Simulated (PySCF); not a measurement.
CH₃, charge +1, triplet, at a GFN2-xTB geometry of the parent state (a state made from the parent by changing its charge; the spin is typed, not shown lowest).

The PySCF input:
```python
from pyscf import gto, scf, dft

mol = gto.Mole()
mol.atom = '''
    C     0.000000   -0.000000    0.000000
    H    -0.028276    1.067041   -0.007283
    H     0.938235   -0.509006    0.007484
    H    -0.909960   -0.558035   -0.000202
'''
mol.basis = 'sto-3g'
mol.charge = 1
mol.spin = 2
mol.verbose = 4
mol.build()

mf = dft.UKS(mol)
mf.xc = 'm062x'
mf.kernel()
mf.analyze()
```

Task: What does this run give for the nuclear repulsion energy, total energy, <S^2>?

Result: 
* **nuclear repulsion energy**: 9.7820 Eh
* **total energy**: -38.7903 Eh
* **<S^2>**: 2.003

These values belong to the state on which the SCF converged, which isn't shown to be the lowest.
